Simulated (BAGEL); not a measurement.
# singlet C2H6B+, step by step

Wanted: a single-point energy (singlet C2H6B+, HF/6-31G*), then a single-point energy (doublet C2H6B, NEVPT2(3,3)/6-31G*), then the energy (doublet C2H6B, CASPT2(3,3)/6-31G*) of C2H6B. 

The calculation is run with BAGEL 1.2.2.

3 further runs of the same task are left out: 3 set aside as unsound or not needed.

## 1. The system as given

The species is C2H6B+ (9 atoms), meant as a singlet with charge +1. As SMILES of the parent species, `[CH2]BC`. The B2–H6 distance was set to 2.285 Å, away from the relaxed value. That shape belongs to the parent species and isn't relaxed for this state. At this shape a bond of the SMILES string is far longer than usual.

Bond lengths: C1–B2 1.531 Å, B2–C3 1.561 Å, C1–H4 1.088 Å, C1–H5 1.087 Å, C3–H7 1.092 Å, C3–H8 1.097 Å, C3–H9 1.097 Å. Angles: C1–B2–C3 122.9°, B2–C1–H4 122.7°, B2–C1–H5 123.3°, B2–C3–H7 115.2°, B2–C3–H8 109.8°, B2–C3–H9 110.0°, H4–C1–H5 113.9°, H7–C3–H8 108.4°, H7–C3–H9 108.5°, H8–C3–H9 104.4°.

## 2. A single-point energy at HF/6-31G(d) (density fitting with svp-jkfit, spherical functions) (run 1)

File input.json:

```json
{ "bagel": [

{
  "title": "molecule",
  "basis": "6-31gs.json",
  "df_basis": "svp-jkfit",
  "geometry": [
    { "atom": "C", "xyz": [ -2.56936990, -0.23789951, -2.65505954 ] },
    { "atom": "B", "xyz": [ -0.61936152, -0.62056905, -0.55255025 ] },
    { "atom": "C", "xyz": [  0.01029523, -3.26788638,  0.58638769 ] },
    { "atom": "H", "xyz": [ -3.63989975, -1.79068747, -3.47576759 ] },
    { "atom": "H", "xyz": [ -3.01232171,  1.59815839, -3.46216156 ] },
    { "atom": "H", "xyz": [  1.45338836,  2.84706138,  0.96942950 ] },
    { "atom": "H", "xyz": [ -1.05078599, -4.84618564, -0.21542311 ] },
    { "atom": "H", "xyz": [  2.03438088, -3.66302811,  0.36831329 ] },
    { "atom": "H", "xyz": [ -0.29357273, -3.24728837,  2.63730745 ] }
  ]
},
{
  "title": "hf",
  "charge": 1
},
{
  "title": "print",
  "file": "orbitals.molden",
  "orbitals": true
}

]}
```

The basis set 6-31G* is read from a file made from the Basis Set Exchange's data (not shown).

Launch:

```
$ BAGEL_NUM_THREADS=1 BAGEL input.json > input.out
```

Log:

```text
* using 1 threads per process

  ===============================================================
  ===============================================================

  *** Geometry ***

  { "atom" : "C", "xyz" : [     -2.569370,     -0.237900,     -2.655060 ] },
  { "atom" : "B", "xyz" : [     -0.619362,     -0.620569,     -0.552550 ] },
  { "atom" : "C", "xyz" : [      0.010295,     -3.267886,      0.586388 ] },
  { "atom" : "H", "xyz" : [     -3.639900,     -1.790687,     -3.475768 ] },
  { "atom" : "H", "xyz" : [     -3.012322,      1.598158,     -3.462162 ] },
  { "atom" : "H", "xyz" : [      1.453388,      2.847061,      0.969430 ] },
  { "atom" : "H", "xyz" : [     -1.050786,     -4.846186,     -0.215423 ] },
  { "atom" : "H", "xyz" : [      2.034381,     -3.663028,      0.368313 ] },
  { "atom" : "H", "xyz" : [     -0.293573,     -3.247288,      2.637307 ] },

  Number of auxiliary basis functions:      333

  Since a DF basis is specified, we compute 2- and 3-index integrals:
    o Being stored without compression. Storage requirement is 0.008 GB

  Number of basis functions:       54
  Number of electrons      :       23

    * METHOD: MOLECULE                             0.09

  *** RHF ***

  === Nuclear Repulsion ===
    58.6534529900

      * DIIS with orbital gradients will be used.

  === RHF iteration (6-31gs.json) ===
      0       -103.00527642          0.02499043           0.01
      1       -102.87360498          0.03739853           0.01
      2       -103.22383743          0.01942110           0.01
      3       -103.35417303          0.00668582           0.01
      4       -103.37102634          0.00183680           0.01
      5       -103.37256251          0.00063562           0.01
      6       -103.37298646          0.00044593           0.01
      7       -103.37346244          0.00030880           0.01
      8       -103.37383024          0.00020151           0.01
      9       -103.37402801          0.00013864           0.01
     10       -103.37409534          0.00009475           0.01
     11       -103.37414547          0.00011157           0.01
     12       -103.37415753          0.00006741           0.01
     13       -103.37417650          0.00002235           0.01
     14       -103.37418415          0.00001702           0.01
     15       -103.37418674          0.00001097           0.01
     16       -103.37418846          0.00000362           0.01
     17       -103.37418858          0.00000128           0.01
     18       -103.37418859          0.00000044           0.01
     19       -103.37418859          0.00000027           0.01
     20       -103.37418859          0.00000020           0.01
     21       -103.37418859          0.00000012           0.01
     22       -103.37418859          0.00000008           0.01
     23       -103.37418859          0.00000005           0.01
     24       -103.37418859          0.00000004           0.01
     25       -103.37418859          0.00000002           0.01
     26       -103.37418859          0.00000001           0.01
    * SCF iteration converged.

    * Permanent dipole moment:
           (    1.299008,    -0.486148,     1.480934) a.u.

    * METHOD: HF                                   0.43

    * METHOD: PRINT                                0.01

  ===============================================================
```

It took 0.66 s on 1 thread of Arm Neoverse V1, shared host; peak memory 0.14 GiB.

## 3. Doublet neutral C2H6B: the energy at NEVPT2(3,3)/6-31G(d) (density fitting with svp-jkfit, spherical functions) (run 2)

File job.json:

```json
{ "bagel": [

{
  "title": "molecule",
  "basis": "6-31gs.json",
  "df_basis": "svp-jkfit",
  "geometry": [
    { "atom": "C", "xyz": [ -2.56936990, -0.23789951, -2.65505954 ] },
    { "atom": "B", "xyz": [ -0.61936152, -0.62056905, -0.55255025 ] },
    { "atom": "C", "xyz": [  0.01029523, -3.26788638,  0.58638769 ] },
    { "atom": "H", "xyz": [ -3.63989975, -1.79068747, -3.47576759 ] },
    { "atom": "H", "xyz": [ -3.01232171,  1.59815839, -3.46216156 ] },
    { "atom": "H", "xyz": [  1.45338836,  2.84706138,  0.96942950 ] },
    { "atom": "H", "xyz": [ -1.05078599, -4.84618564, -0.21542311 ] },
    { "atom": "H", "xyz": [  2.03438088, -3.66302811,  0.36831329 ] },
    { "atom": "H", "xyz": [ -0.29357273, -3.24728837,  2.63730745 ] }
  ]
},
{
  "title": "hf",
  "charge": 1
},
{
  "title": "casscf",
  "nstate": 1,
  "nact": 3,
  "nclosed": 10,
  "nspin": 1,
  "active": [11, 12, 13],
  "maxiter": 200,
  "natocc": true
},
{
  "title": "nevpt2",
  "nstate": 1,
  "nact": 3,
  "nclosed": 10,
  "nspin": 1,
  "active": [11, 12, 13],
  "maxiter": 200,
  "natocc": true,
  "ncore": 3
},
{
  "title": "print",
  "file": "orbitals.molden",
  "orbitals": true
}

]}
```

The basis set 6-31G* is read from a file made from the Basis Set Exchange's data (not shown).

Launch:

```
$ BAGEL_NUM_THREADS=1 BAGEL job.json > job.out
```

Log:

```text
* using 1 threads per process

  ===============================================================
  ===============================================================

  *** Geometry ***

  { "atom" : "C", "xyz" : [     -2.569370,     -0.237900,     -2.655060 ] },
  { "atom" : "B", "xyz" : [     -0.619362,     -0.620569,     -0.552550 ] },
  { "atom" : "C", "xyz" : [      0.010295,     -3.267886,      0.586388 ] },
[... 5 lines of this table left out ...]
  { "atom" : "H", "xyz" : [     -0.293573,     -3.247288,      2.637307 ] },

  Number of auxiliary basis functions:      333

  Since a DF basis is specified, we compute 2- and 3-index integrals:
    o Being stored without compression. Storage requirement is 0.008 GB

  Number of basis functions:       54
  Number of electrons      :       23

    * METHOD: MOLECULE                             0.09

  *** RHF ***

  === Nuclear Repulsion ===
    58.6534529900

      * DIIS with orbital gradients will be used.

  === RHF iteration (6-31gs.json) ===
      0       -103.00527642          0.02499043           0.01
      1       -102.87360498          0.03739853           0.01
      2       -103.22383743          0.01942110           0.01
[... 23 lines of this table left out ...]
     26       -103.37418859          0.00000001           0.01
    * SCF iteration converged.

    * Permanent dipole moment:
           (    1.299008,    -0.486148,     1.480934) a.u.

    * METHOD: HF                                   0.44

  ---------------------------
      CASSCF calculation
  ---------------------------

    ==== Active orbitals : =====
         Orbital 11
         Orbital 12
         Orbital 13
    ============================

    * nstate   :      1
    * nclosed  :     10
    * nact     :      3
    * nvirt    :     41
  === CASSCF iteration (6-31gs.json) ===

    * Using the second-order algorithm

      0  0      -103.71774238     2.64e-02      0.01

      1  0      -103.77481369     2.55e-03      0.08
[... 19 lines of this table left out ...]
     11  0      -103.77597450     3.22e-09      0.06

    * Second-order optimization converged. *

     guess   0:   closed 1..                  open .1.

  === FCI iteration ===

      0  0      -103.72439326     5.22e-02      0.00
      1  0      -103.77161417     1.34e-02      0.00
      2  0      -103.77594411     5.77e-04      0.00
[... 4 lines of this table left out ...]
      7  0 *    -103.77597450     5.93e-16      0.00

     * ci vector, state   0, <S^2> = 0.7500
       2a.     0.9484883416
       .a2     0.3139173432

    * METHOD: CASSCF                               0.94

    * freezing 3 orbitals

  === DF-NEVPT2 calculation ===

    * 3-index integral transformation done
    * assembly done

      NEVPT2 correlation energy:   -0.2916361476      0.05

          (+0)     -0.2236104558
          (+0)'    -0.0114402451
          (+1)     -0.0113198556
          (+1)'    -0.0000311976
          (+2)     -0.0001880730
          (-1)     -0.0421723777
          (-1)'    -0.0005870872
          (-2)     -0.0022868557

      NEVPT2 total energy:       -104.0676106458

    * METHOD: NEVPT2                               0.09

    * METHOD: PRINT                                0.01

  ===============================================================
```

It took 1.7 s on 1 thread of Arm Neoverse V1, shared host; peak memory 0.14 GiB.

## 4. Doublet neutral C2H6B: a single-point energy at CASPT2(3,3)/6-31G(d) (density fitting with svp-jkfit, spherical functions) (run 3)

File job.json:

```json
{ "bagel" : [

{
  "title" : "molecule",
  "basis" : "6-31gs.json",
  "df_basis" : "svp-jkfit",
  "geometry" : [
    { "atom" : "C", "xyz" : [    -2.56936990,    -0.23789951,    -2.65505954 ] },
    { "atom" : "B", "xyz" : [    -0.61936152,    -0.62056905,    -0.55255025 ] },
    { "atom" : "C", "xyz" : [     0.01029523,    -3.26788638,     0.58638769 ] },
    { "atom" : "H", "xyz" : [    -3.63989975,    -1.79068747,    -3.47576759 ] },
    { "atom" : "H", "xyz" : [    -3.01232171,     1.59815839,    -3.46216156 ] },
    { "atom" : "H", "xyz" : [     1.45338836,     2.84706138,     0.96942950 ] },
    { "atom" : "H", "xyz" : [    -1.05078599,    -4.84618564,    -0.21542311 ] },
    { "atom" : "H", "xyz" : [     2.03438088,    -3.66302811,     0.36831329 ] },
    { "atom" : "H", "xyz" : [    -0.29357273,    -3.24728837,     2.63730745 ] }
  ]
},

{ "title" : "hf", "charge" : 1 },

{ "title" : "casscf", "nstate" : 1, "nact" : 3, "nclosed" : 10, "nspin" : 1, "active" : [11, 12, 13], "maxiter" : 200, "natocc" : true },

{ "title" : "print", "file" : "orbitals.molden", "orbitals" : true },

{ "title" : "smith", "method" : "caspt2", "ms" : true, "xms" : true, "sssr" : true, "shift" : 0.2, "shift_imag" : true, "ncore" : 3 }

]}
```

The basis set 6-31G* is read from a file made from the Basis Set Exchange's data (not shown).

Launch:

```
$ BAGEL_NUM_THREADS=1 BAGEL job.json > job.out
```

Log:

```text
* using 1 threads per process

  ===============================================================
  ===============================================================

  *** Geometry ***

  { "atom" : "C", "xyz" : [     -2.569370,     -0.237900,     -2.655060 ] },
  { "atom" : "B", "xyz" : [     -0.619362,     -0.620569,     -0.552550 ] },
  { "atom" : "C", "xyz" : [      0.010295,     -3.267886,      0.586388 ] },
[... 5 lines of this table left out ...]
  { "atom" : "H", "xyz" : [     -0.293573,     -3.247288,      2.637307 ] },

  Number of auxiliary basis functions:      333

  Since a DF basis is specified, we compute 2- and 3-index integrals:
    o Being stored without compression. Storage requirement is 0.008 GB

  Number of basis functions:       54
  Number of electrons      :       23

    * METHOD: MOLECULE                             0.09

  *** RHF ***

  === Nuclear Repulsion ===
    58.6534529900

      * DIIS with orbital gradients will be used.

[... 6 lines left out ...]
    * SCF iteration converged.
[... 1 line left out ...]
    * Permanent dipole moment:
[... 28 lines left out ...]
    * Second-order optimization converged. *
[... 11 lines left out ...]
     * ci vector, state   0, <S^2> = 0.7500
[... 16 lines left out ...]
    * Zeroth order energy : state  0       -0.6714651975

    * CASPT2 iteration is performed using orthogonal basis

      -------------------------------------------  CASPT2 iteration  ---------------------------------------------------
       #      aibj      arbs      arbi      airj      risj      airs      arst      rist         Etot      error   time
      ------------------------------------------------------------------------------------------------------------------

       0  -0.22287  -0.00300  -0.04547  -0.01240  -0.00029  -0.01136  -0.00068  -0.00004   -0.2960951  0.0008888   0.03
       1  -0.22290  -0.00301  -0.04551  -0.01244  -0.00030  -0.01142  -0.00069  -0.00004   -0.2963124  0.0001010   0.03
       2  -0.22290  -0.00301  -0.04551  -0.01244  -0.00030  -0.01142  -0.00069  -0.00004   -0.2963153  0.0000144   0.03
       3  -0.22290  -0.00301  -0.04551  -0.01244  -0.00030  -0.01142  -0.00069  -0.00004   -0.2963154  0.0000022   0.03
       4  -0.22290  -0.00301  -0.04551  -0.01244  -0.00030  -0.01142  -0.00069  -0.00004   -0.2963154  0.0000003   0.03

      ------------------------------------------------------------------------------------------------------------------

    * CASPT2 energy : state  0     -104.0741101209
        w/o shift correction       -104.0722898787
        reference weight              0.9030428017

    * METHOD: SMITH                                0.20

  ===============================================================
```

Wall time 1.8 s (1 thread of Arm Neoverse V1, shared host); peak memory 0.14 GiB.

## 5. Outcome

| quantity | value |
| --- | --- |
| run 1, HF/6-31G*: total energy | -103.37419 Eh |
| run 1, HF/6-31G*: HOMO energy | -14.24 eV |
| run 1, HF/6-31G*: LUMO energy | -8.13 eV |
| run 1, HF/6-31G*: HOMO–LUMO gap | 6.11 eV |
| doublet neutral C2H6B, run 2: total energy | -104.06761 Eh |
| doublet neutral C2H6B, run 3: total energy | -104.07411 Eh |
